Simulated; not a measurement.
Job for the program: R-wB97M-V/def2-TZVPPD on SiH4 (SMILES [SiH4]) with ghost functions, monomers drawn apart or pushed together. Files ending in .json are basis or fitting sets from the Basis Set Exchange.

Input:
```yaml
crystal:
  periodic: [false, false, false]
  atoms:
    - {symbol: Si, position_ang: [0.08239804, 0.14867877, -0.18988547]}
    - {symbol: H, position_ang: [0.40019021, 0.40686792, -1.61320902]}
    - {symbol: H, position_ang: [0.25770536, 1.39730094, 0.58513241]}
    - {symbol: H, position_ang: [0.99600643, -0.89067755, 0.33497048]}
    - {symbol: H, position_ang: [-1.31753616, -0.31567494, -0.07435718]}
basis:
  gaussian:
    orbitals: def2-TZVPPD.json
    ghost_atoms:
      - {symbol: N, position_ang: [0.00243657, -0.32274327, 3.94294042]}
      - {symbol: N, position_ang: [-0.36781652, -0.33536862, 2.91702940]}
hamiltonian:
  xc: {name: wB97M-V}
scf: {lower_state_search: off}
```

**Question.** Predict the final total energy.

**Answer.** -291.8466 hartree.
